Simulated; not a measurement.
**Energy profile**

The step: C₂H₄O₂ (CC(=O)O) + HF → C₂H₄O₂ (CC(=O)O) + HF; bonds formed: H1–F7, O5–H6; bonds broken: H1–O2, H6–F7 (atoms numbered as in the saddle structure below).

H1  (-1.662, -0.599, -0.594)
O2  (-0.916, -0.834, 0.213)
C3  (0.011, 0.013, 0.033)
C4  (1.206, -0.020, 0.911)
O5  (-0.051, 0.873, -0.897)
H6  (-1.026, 0.654, -1.409)
F7  (-2.101, 0.034, -1.582)
H8  (1.603, 0.984, 1.043)
H9  (1.972, -0.625, 0.417)
H10  (0.964, -0.481, 1.866)
(Å)

Electronic energies by CCSD(T) at an estimated basis limit (MP2 extrapolated from triple and quadruple zeta, plus CCSD(T) − MP2 in triple zeta), on PBE0-D4/def2-TZVP structures; C2H5FO2, singlet; no counterpoise correction. Basis: def2-TZVPP and def2-QZVPP; cores frozen in the correlated methods. Extrapolation: Hartree–Fock as exp(−7.88 √X), correlation as X^−2.97.

**Question.** Give the profile in kcal/mol, counted from the separated reactants. (To be estimated.)

**Answer.** The calculation gives:
```tsv
point	kcal/mol
separated: C2H4O2 (linked as [CH3][C]([O])[OH]; H1, O2, C3, C4, O5, H8, H9, H10; singlet) + HF (H6, F7; singlet)	0.00
start structure	-11.69
saddle	-2.20
end structure	-11.69
separated: HF (H1, F7; singlet) + C2H4O2 (linked as [CH3][C]([O])[OH]; O2, C3, C4, O5, H6, H8, H9, H10; singlet)	0.00
```
The saddle lies below the separated reactants: the barrier is submerged.

The T1 diagnostic stays at or below 0.016.

For scale, one of the runs: CCSD(T)/def2-TZVPP, 225 basis functions, launched by `dft run in.yaml --threads 4 --pin off --events-out ev --progress --plain --max-ram 9574MiB`. Hardware: 4 CPU threads of an Arm Neoverse V1, shared host. Wall time 2.1 min; peak host memory 4.1 GiB.
